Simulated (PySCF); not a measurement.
Compound: propadienal, C3H2O.
Bonds: C1–C2 (double), C2–C3 (double), C3–O4 (double). Hydrogens: H5, H6 on C1.

The same species was optimised twice, with GFN2-xTB and with PBE0-D3(BJ)/def2-SVP (PySCF), and the same property calculations (PySCF, gas phase) were run on both structures.

| coordinate | GFN2-xTB | PBE0-D3(BJ)/def2-SVP | change |
| --- | --- | --- | --- |
| C2=C3 (Å) | 1.265 | 1.282 | +0.017 |
| C1–H5 (Å) | 1.083 | 1.100 | +0.017 |
| C1–H6 (Å) | 1.083 | 1.100 | +0.017 |
| C1=C2 (Å) | 1.312 | 1.319 | +0.007 |
| C3=O4 (Å) | 1.172 | 1.172 | 0.000 |
| C1–C2–C3 (°) | 178.9 | 180.0 | +1.1 |
| C2–C3–O4 (°) | 179.2 | 180.0 | +0.8 |
| C2–C1–H5 (°) | 121.8 | 122.1 | +0.3 |
| H5–C1–H6 (°) | 116.2 | 115.9 | -0.3 |
| C2–C1–H6 (°) | 122.0 | 122.0 | 0.0 |

Rotational constants: A = 296434, B = 4219, C = 4160 MHz (GFN2-xTB) against A = 288579, B = 4155, C = 4096 MHz (PBE0-D3(BJ)/def2-SVP). Point groups within 0.08 Å: C2v and C2v.

On the GFN2-xTB structure: lowest singlet, TDDFT (eV) 1.86 [CAM-B3LYP/def2-SVPD]; lowest triplet, Tamm–Dancoff (eV) 1.53 [CAM-B3LYP/def2-SVPD]; isotropic polarisability (au) 42.0 [CAM-B3LYP/def2-SVPD]; HOMO (eV) -8.14 [CAM-B3LYP/def2-SVPD]; LUMO (eV) -1.78 [CAM-B3LYP/def2-SVPD]; dipole (D) 2.97 [CAM-B3LYP/def2-SVPD]; HOMO (eV) -6.78 [PBE0/pcSseg-1]; LUMO (eV) -2.88 [PBE0/pcSseg-1]; dipole (D) 2.84 [PBE0/pcSseg-1]; GIAO shielding of C1 (ppm) 4.4 [PBE0/pcSseg-1]; GIAO shielding of C2 (ppm) -34.8 [PBE0/pcSseg-1]; GIAO shielding of C3 (ppm) -80.8 [PBE0/pcSseg-1]; GIAO shielding of O4 (ppm) -406.6 [PBE0/pcSseg-1].

Task: What do these properties become on the PBE0-D3(BJ)/def2-SVP structure?

Result: 
| property | level | on GFN2-xTB | on PBE0-D3(BJ)/def2-SVP | change |
| --- | --- | --- | --- | --- |
| lowest singlet, TDDFT (eV) | CAM-B3LYP/def2-SVPD | 1.86 | 1.84 | -0.02 |
| lowest triplet, Tamm–Dancoff (eV) | CAM-B3LYP/def2-SVPD | 1.53 | 1.51 | -0.02 |
| isotropic polarisability (au) | CAM-B3LYP/def2-SVPD | 42.0 | 42.8 | +0.8 |
| HOMO (eV) | CAM-B3LYP/def2-SVPD | -8.14 | -8.11 | +0.03 |
| LUMO (eV) | CAM-B3LYP/def2-SVPD | -1.78 | -1.78 | 0.00 |
| dipole (D) | CAM-B3LYP/def2-SVPD | 2.97 | 2.89 | -0.08 |
| energy, GFN2-xTB geometry as zero (kcal/mol) | CAM-B3LYP/def2-SVPD | 0.0 | -0.3 | -0.3 |
| HOMO (eV) | PBE0/pcSseg-1 | -6.78 | -6.75 | +0.03 |
| LUMO (eV) | PBE0/pcSseg-1 | -2.88 | -2.88 | 0.00 |
| dipole (D) | PBE0/pcSseg-1 | 2.84 | 2.77 | -0.07 |
| energy, GFN2-xTB geometry as zero (kcal/mol) | PBE0/pcSseg-1 | 0.0 | 0.0 | 0.0 |
| GIAO shielding of C1 (ppm) | PBE0/pcSseg-1 | 4.4 | 4.6 | +0.2 |
| GIAO shielding of C2 (ppm) | PBE0/pcSseg-1 | -34.8 | -36.3 | -1.5 |
| GIAO shielding of C3 (ppm) | PBE0/pcSseg-1 | -80.8 | -82.6 | -1.8 |
| GIAO shielding of O4 (ppm) | PBE0/pcSseg-1 | -406.6 | -404.2 | +2.4 |

The heavy atoms differ by 0.012 Å rms after alignment. Among all bonds C1–H5, C1–H6 and C2=C3 change most and about equally (+0.017 Å). Changes are differences of the printed values. Neither structure is proved a minimum here.

Wall-clock times with 6 atoms in the input: PBE0/pcSseg-1 NMR shielding (2 runs), 3.3 to 3.4 s each; PBE0-D3(BJ)/def2-SVP geometry optimisation, 4.5 s; TDDFT CAM-B3LYP/def2-SVPD (2 runs), 4.1 to 13 s each. They ran on one thread (processor not recorded). Each time covers all that its run computed.
